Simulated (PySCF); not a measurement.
PySCF input file for acetone cation (C3H6O), SMILES CC(C)=O (connectivity only; charge and spin as stated), charge +1, multiplicity 2, PBE/def2-TZVP. The structure is a stationary point at r2SCAN-D4/def2-SVP. The multiplicity is an assumed one; other spin states were not compared.

```python
import numpy as np
from pyscf import gto, scf, dft, lo
from pyscf.data import radii
from pyscf.prop.polarizability import uks as pol

mol = gto.M(
    atom='''
    C    -1.31991748    0.00445698   -0.58560464
    C    -0.00000000   -0.00000000    0.14214929
    C     1.31991748   -0.00445698   -0.58560465
    O     0.00000001   -0.00000000    1.35541302
    H    -1.25590511    0.76391729   -1.38186837
    H    -1.40862131   -0.99595346   -1.04787604
    H    -2.15959516    0.18902459    0.09527236
    H     2.15959515   -0.18902459    0.09527234
    H     1.40862129    0.99595347   -1.04787604
    H     1.25590510   -0.76391729   -1.38186839
    ''',
    basis='def2-TZVP',
    charge=1,
    spin=1,
    max_memory=1600,
    verbose=4,
)
mf = dft.UKS(mol, xc='pbe').density_fit(auxbasis='def2-universal-jkfit')
mf.grids.level = 3
mf.conv_tol = 1e-10
mf.max_cycle = 100
mf.kernel()
fine, coarse = mf.grids, dft.Grids(mol).set(level=1).build(with_non0tab=True)
for _ in range(3):  # follow internal instabilities
    mf.grids = coarse
    mo, _, stable, _ = mf.stability(return_status=True, nroots=4)
    mf.grids = fine
    if stable:
        break
    mf.kernel(mf.make_rdm1(mo, mf.mo_occ))
mf.analyze()

# [left out here: the lines that compute and print the populations, bond orders and multipoles]
```

Log of the run:

```
PySCF version 2.14.0

[INPUT] verbose = 4
[INPUT] num. atoms = 10
[INPUT] num. electrons = 31
[INPUT] charge = 1
[INPUT] spin (= nelec alpha-beta = 2S) = 1
[INPUT] symmetry False subgroup None
[INPUT] Mole.unit = angstrom
[INPUT] Symbol           X                Y                Z      unit          X                Y                Z       unit  Magmom
[INPUT]  1 C     -1.319917480000   0.004456980000  -0.585604640000 AA   -2.494282544226   0.008422471543  -1.106632386875 Bohr   0.0
[INPUT]  2 C      0.000000000000   0.000000000000   0.142149290000 AA    0.000000000000   0.000000000000   0.268623226901 Bohr   0.0
[INPUT]  3 C      1.319917480000  -0.004456980000  -0.585604650000 AA    2.494282544226  -0.008422471543  -1.106632405772 Bohr   0.0
[INPUT]  4 O      0.000000010000   0.000000000000   1.355413020000 AA    0.000000018897   0.000000000000   2.561359393470 Bohr   0.0
[INPUT]  5 H     -1.255905110000   0.763917290000  -1.381868370000 AA   -2.373316696342   1.443594459920  -2.611352759499 Bohr   0.0
[INPUT]  6 H     -1.408621310000  -0.995953460000  -1.047876040000 AA   -2.661908489126  -1.882079272213  -1.980198728094 Bohr   0.0
[INPUT]  7 H     -2.159595160000   0.189024590000   0.095272360000 AA   -4.081043392336   0.357204705908   0.180038667641 Bohr   0.0
[INPUT]  8 H      2.159595150000  -0.189024590000   0.095272340000 AA    4.081043373439  -0.357204705908   0.180038629846 Bohr   0.0
[INPUT]  9 H      1.408621290000   0.995953470000  -1.047876040000 AA    2.661908451332   1.882079291110  -1.980198728094 Bohr   0.0
[INPUT] 10 H      1.255905100000  -0.763917290000  -1.381868390000 AA    2.373316677444  -1.443594459920  -2.611352797294 Bohr   0.0

nuclear repulsion = 119.655853978843
number of shells = 68
number of NR pGTOs = 232
number of NR cGTOs = 160
basis = def2-TZVP
ecp = {}


[settings echo left out]
init E= -193.140595081647
  alpha nocc = 16  HOMO = -0.331003010428098  LUMO = -0.112701245275215
[...]
spin_pop of  3 O 4f+0     -0.00010
spin_pop of  3 O 4f+1     -0.00002
spin_pop of  3 O 4f+2      0.00000
spin_pop of  3 O 4f+3      0.00001
spin_pop of  4 H 1s        0.00508
spin_pop of  4 H 2s        0.00004
spin_pop of  4 H 3s        0.00003
spin_pop of  4 H 2px      -0.00000
spin_pop of  4 H 2py       0.00003
spin_pop of  4 H 2pz      -0.00002
spin_pop of  5 H 1s        0.00173
spin_pop of  5 H 2s        0.00001
spin_pop of  5 H 3s        0.00003
spin_pop of  5 H 2px      -0.00000
spin_pop of  5 H 2py       0.00001
spin_pop of  5 H 2pz      -0.00001
spin_pop of  6 H 1s       -0.00381
spin_pop of  6 H 2s       -0.00000
spin_pop of  6 H 3s        0.00003
spin_pop of  6 H 2px       0.00000
spin_pop of  6 H 2py       0.00000
spin_pop of  6 H 2pz      -0.00001
spin_pop of  7 H 1s       -0.00381
spin_pop of  7 H 2s       -0.00000
spin_pop of  7 H 3s        0.00003
spin_pop of  7 H 2px       0.00000
spin_pop of  7 H 2py       0.00000
spin_pop of  7 H 2pz      -0.00001
spin_pop of  8 H 1s        0.00173
spin_pop of  8 H 2s        0.00001
spin_pop of  8 H 3s        0.00003
spin_pop of  8 H 2px      -0.00000
spin_pop of  8 H 2py       0.00001
spin_pop of  8 H 2pz      -0.00001
spin_pop of  9 H 1s        0.00508
spin_pop of  9 H 2s        0.00004
spin_pop of  9 H 3s        0.00003
spin_pop of  9 H 2px      -0.00000
spin_pop of  9 H 2py       0.00003
spin_pop of  9 H 2pz      -0.00002
 ** Mulliken Spin Density (per atom)  **
spin density of  0 C =      0.13472
spin density of  1 C =     -0.01492
spin density of  2 C =      0.13472
spin density of  3 O =      0.73918
spin density of  4 H =      0.00517
spin density of  5 H =      0.00176
spin density of  6 H =     -0.00379
spin density of  7 H =     -0.00379
spin density of  8 H =      0.00176
spin density of  9 H =      0.00517
 ** Mulliken pop alpha/beta on meta-lowdin orthogonal AOs **
 ** Mulliken pop       alpha | beta **
pop of  0 C 1s        0.99992 | 0.99992
pop of  0 C 2s        0.53155 | 0.52322
pop of  0 C 3s        0.00155 | 0.00153
pop of  0 C 4s        0.00074 | 0.00078
pop of  0 C 5s        0.00004 | 0.00004
pop of  0 C 2px       0.52697 | 0.46217
pop of  0 C 2py       0.57997 | 0.57796
pop of  0 C 2pz       0.58098 | 0.52259
pop of  0 C 3px       0.00268 | 0.00247
pop of  0 C 3py       0.00180 | 0.00175
pop of  0 C 3pz       0.00260 | 0.00225
pop of  0 C 4px       0.00031 | 0.00032
pop of  0 C 4py       0.00033 | 0.00032
pop of  0 C 4pz       0.00035 | 0.00034
pop of  0 C 3dxy      0.00036 | 0.00033
pop of  0 C 3dyz      0.00063 | 0.00066
pop of  0 C 3dz^2     0.00049 | 0.00035
pop of  0 C 3dxz      0.00106 | 0.00094
pop of  0 C 3dx2-y2    0.00096 | 0.00074
pop of  0 C 4dxy      0.00008 | 0.00009
pop of  0 C 4dyz      0.00005 | 0.00005
pop of  0 C 4dz^2     0.00018 | 0.00016
pop of  0 C 4dxz      0.00013 | 0.00012
pop of  0 C 4dx2-y2    0.00014 | 0.00014
pop of  0 C 4f-3      0.00006 | 0.00006
pop of  0 C 4f-2      0.00005 | 0.00005
pop of  0 C 4f-1      0.00012 | 0.00012
pop of  0 C 4f+0      0.00004 | 0.00002
pop of  0 C 4f+1      0.00004 | 0.00002
pop of  0 C 4f+2      0.00092 | 0.00089
pop of  0 C 4f+3      0.00003 | 0.00002
pop of  1 C 1s        0.99993 | 0.99993
pop of  1 C 2s        0.47901 | 0.48997
pop of  1 C 3s        0.00372 | 0.00377
pop of  1 C 4s        0.00032 | 0.00029
pop of  1 C 5s        0.00010 | 0.00010
pop of  1 C 2px       0.52074 | 0.48837
pop of  1 C 2py       0.32175 | 0.34828
pop of  1 C 2pz       0.42395 | 0.43668
pop of  1 C 3px       0.00295 | 0.00211
pop of  1 C 3py       0.00229 | 0.00216
pop of  1 C 3pz       0.00633 | 0.00648
pop of  1 C 4px       0.00019 | 0.00008
pop of  1 C 4py       0.00018 | 0.00017
pop of  1 C 4pz       0.00085 | 0.00079
pop of  1 C 3dxy      0.00024 | 0.00022
pop of  1 C 3dyz      0.00162 | 0.00182
pop of  1 C 3dz^2     0.00090 | 0.00096
pop of  1 C 3dxz      0.00179 | 0.00026
pop of  1 C 3dx2-y2    0.00087 | 0.00070
pop of  1 C 4dxy      0.00007 | 0.00006
pop of  1 C 4dyz      0.00018 | 0.00016
pop of  1 C 4dz^2     0.00033 | 0.00033
pop of  1 C 4dxz      0.00043 | 0.00018
pop of  1 C 4dx2-y2    0.00009 | 0.00009
pop of  1 C 4f-3      0.00010 | 0.00009
pop of  1 C 4f-2      0.00000 | 0.00000
pop of  1 C 4f-1      0.00023 | 0.00023
pop of  1 C 4f+0      0.00078 | 0.00074
pop of  1 C 4f+1      0.00016 | 0.00014
pop of  1 C 4f+2      0.00033 | 0.00025
pop of  1 C 4f+3      0.00030 | 0.00025
pop of  2 C 1s        0.99992 | 0.99992
pop of  2 C 2s        0.53155 | 0.52322
pop of  2 C 3s        0.00155 | 0.00153
pop of  2 C 4s        0.00074 | 0.00078
pop of  2 C 5s        0.00004 | 0.00004
pop of  2 C 2px       0.52697 | 0.46217
pop of  2 C 2py       0.57997 | 0.57796
pop of  2 C 2pz       0.58098 | 0.52259
pop of  2 C 3px       0.00268 | 0.00247
pop of  2 C 3py       0.00180 | 0.00175
pop of  2 C 3pz       0.00260 | 0.00225
pop of  2 C 4px       0.00031 | 0.00032
pop of  2 C 4py       0.00033 | 0.00032
pop of  2 C 4pz       0.00035 | 0.00034
pop of  2 C 3dxy      0.00036 | 0.00033
pop of  2 C 3dyz      0.00063 | 0.00066
pop of  2 C 3dz^2     0.00049 | 0.00035
pop of  2 C 3dxz      0.00106 | 0.00094
pop of  2 C 3dx2-y2    0.00096 | 0.00074
pop of  2 C 4dxy      0.00008 | 0.00009
pop of  2 C 4dyz      0.00005 | 0.00005
pop of  2 C 4dz^2     0.00018 | 0.00016
pop of  2 C 4dxz      0.00013 | 0.00012
pop of  2 C 4dx2-y2    0.00014 | 0.00014
pop of  2 C 4f-3      0.00006 | 0.00006
pop of  2 C 4f-2      0.00005 | 0.00005
pop of  2 C 4f-1      0.00012 | 0.00012
pop of  2 C 4f+0      0.00004 | 0.00002
pop of  2 C 4f+1      0.00004 | 0.00002
pop of  2 C 4f+2      0.00092 | 0.00089
pop of  2 C 4f+3      0.00003 | 0.00002
pop of  3 O 1s        0.99996 | 0.99997
pop of  3 O 2s        0.85992 | 0.85074
pop of  3 O 3s        0.00328 | 0.00348
pop of  3 O 4s        0.00012 | 0.00013
pop of  3 O 5s        0.00003 | 0.00003
pop of  3 O 2px       0.95838 | 0.26930
pop of  3 O 2py       0.75973 | 0.72682
pop of  3 O 2pz       0.75403 | 0.74915
pop of  3 O 3px       0.00401 | 0.00241
pop of  3 O 3py       0.00251 | 0.00209
pop of  3 O 3pz       0.00247 | 0.00206
pop of  3 O 4px       0.00007 | 0.00003
pop of  3 O 4py       0.00000 | 0.00001
pop of  3 O 4pz       0.00011 | 0.00008
pop of  3 O 3dxy      0.00002 | 0.00002
pop of  3 O 3dyz      0.00195 | 0.00194
pop of  3 O 3dz^2     0.00491 | 0.00488
pop of  3 O 3dxz      0.00157 | 0.00075
pop of  3 O 3dx2-y2    0.00010 | 0.00006
pop of  3 O 4dxy      0.00000 | 0.00000
pop of  3 O 4dyz      0.00007 | 0.00007
pop of  3 O 4dz^2     0.00037 | 0.00035
pop of  3 O 4dxz      0.00010 | 0.00001
pop of  3 O 4dx2-y2    0.00000 | 0.00000
pop of  3 O 4f-3      0.00001 | 0.00000
pop of  3 O 4f-2      0.00000 | 0.00000
pop of  3 O 4f-1      0.00008 | 0.00011
pop of  3 O 4f+0      0.00031 | 0.00041
pop of  3 O 4f+1      0.00004 | 0.00005
pop of  3 O 4f+2      0.00001 | 0.00001
pop of  3 O 4f+3      0.00001 | 0.00000
pop of  4 H 1s        0.39772 | 0.39264
pop of  4 H 2s        0.00303 | 0.00299
pop of  4 H 3s        0.00173 | 0.00170
pop of  4 H 2px       0.00003 | 0.00003
pop of  4 H 2py       0.00018 | 0.00015
pop of  4 H 2pz       0.00022 | 0.00024
pop of  5 H 1s        0.39184 | 0.39012
pop of  5 H 2s        0.00312 | 0.00312
pop of  5 H 3s        0.00173 | 0.00171
pop of  5 H 2px       0.00006 | 0.00006
pop of  5 H 2py       0.00028 | 0.00027
pop of  5 H 2pz       0.00009 | 0.00010
pop of  6 H 1s        0.39671 | 0.40052
pop of  6 H 2s        0.00342 | 0.00343
pop of  6 H 3s        0.00185 | 0.00182
pop of  6 H 2px       0.00030 | 0.00029
pop of  6 H 2py       0.00001 | 0.00001
pop of  6 H 2pz       0.00008 | 0.00009
pop of  7 H 1s        0.39671 | 0.40052
pop of  7 H 2s        0.00342 | 0.00343
pop of  7 H 3s        0.00185 | 0.00182
pop of  7 H 2px       0.00030 | 0.00029
pop of  7 H 2py       0.00001 | 0.00001
pop of  7 H 2pz       0.00008 | 0.00009
pop of  8 H 1s        0.39184 | 0.39012
pop of  8 H 2s        0.00312 | 0.00312
pop of  8 H 3s        0.00173 | 0.00171
pop of  8 H 2px       0.00006 | 0.00006
pop of  8 H 2py       0.00028 | 0.00027
pop of  8 H 2pz       0.00009 | 0.00010
pop of  9 H 1s        0.39772 | 0.39264
pop of  9 H 2s        0.00303 | 0.00299
pop of  9 H 3s        0.00173 | 0.00170
pop of  9 H 2px       0.00003 | 0.00003
pop of  9 H 2py       0.00018 | 0.00015
pop of  9 H 2pz       0.00022 | 0.00024
In total            16.00000 | 15.00000
 [note: PySCF takes these on meta-Lowdin orbitals]
 ** Mulliken atomic charges   ( Nelec_alpha | Nelec_beta ) **
charge of  0C =     -0.33555  (     3.23513      3.10041 )
charge of  1C =      0.44361  (     2.77073      2.78565 )
charge of  2C =     -0.33555  (     3.23513      3.10041 )
charge of  3O =      0.03086  (     4.35416      3.61498 )
charge of  4H =      0.19935  (     0.40291      0.39774 )
charge of  5H =      0.20748  (     0.39714      0.39538 )
charge of  6H =      0.19148  (     0.40237      0.40615 )
charge of  7H =      0.19148  (     0.40237      0.40615 )
charge of  8H =      0.20748  (     0.39714      0.39538 )
charge of  9H =      0.19935  (     0.40291      0.39774 )

WARN: System has nonzero charge 1; the dipole moment is origin-dependent.
Location of origin: [0. 0. 0.]

Dipole moment(X, Y, Z, Debye):  0.00000,  0.00000, -2.17674
Mulliken charges [-0.29    0.2197 -0.29    0.1047  0.2038  0.2145  0.2095  0.2095  0.2145
  0.2038] spin [ 0.1366 -0.017   0.1366  0.726   0.0074  0.0033 -0.0017 -0.0017  0.0033
  0.0074]
lowdin charges [-0.1612 -0.2431 -0.1612  0.483   0.1829  0.1904  0.168   0.168   0.1904
  0.1829] spin [ 1.074e-01  1.221e-01  1.074e-01  6.393e-01  7.500e-03  4.600e-03
 -1.000e-04 -1.000e-04  4.600e-03  7.500e-03]
meta_lowdin charges [-0.3355  0.4436 -0.3355  0.0309  0.1993  0.2075  0.1915  0.1915  0.2075
  0.1993] spin [ 0.1347 -0.0149  0.1347  0.7392  0.0052  0.0018 -0.0038 -0.0038  0.0018
  0.0052]
bond order C1-C2: Mayer 0.964, Wiberg (Lowdin) 1.243
bond order C1-C3: Mayer 0.005, Wiberg (Lowdin) 0.148
bond order C2-C3: Mayer 0.964, Wiberg (Lowdin) 1.243
bond order C1-O4: Mayer 0.094, Wiberg (Lowdin) 0.248
bond order C2-O4: Mayer 1.854, Wiberg (Lowdin) 2.492
bond order C3-O4: Mayer 0.094, Wiberg (Lowdin) 0.248
bond order C1-H5: Mayer 0.901, Wiberg (Lowdin) 0.841
bond order C2-H5: Mayer 0.025, Wiberg (Lowdin) 0.107
bond order C1-H6: Mayer 0.883, Wiberg (Lowdin) 0.829
bond order C2-H6: Mayer 0.040, Wiberg (Lowdin) 0.113
bond order C1-H7: Mayer 0.936, Wiberg (Lowdin) 0.877
bond order C3-H8: Mayer 0.936, Wiberg (Lowdin) 0.877
bond order C2-H9: Mayer 0.040, Wiberg (Lowdin) 0.113
bond order C3-H9: Mayer 0.883, Wiberg (Lowdin) 0.829
bond order C2-H10: Mayer 0.025, Wiberg (Lowdin) 0.107
bond order C3-H10: Mayer 0.901, Wiberg (Lowdin) 0.841
dipole / D [-0.      0.     -2.1767] traceless quadrupole (Buckingham) / D A [[ 6.7274  0.2408 -0.    ]
 [ 0.2408 -4.3854  0.    ]
 [-0.      0.     -2.342 ]]
ESP charges [-0.5612  0.5932 -0.5612 -0.014   0.2461  0.2579  0.2676  0.2676  0.2579
  0.2461]
Isotropic polarizability 38.0857532516
Polarizability anisotropy 14.497981371
```

Self-consistency was reached.

Cost: roughly 3 core-minutes.
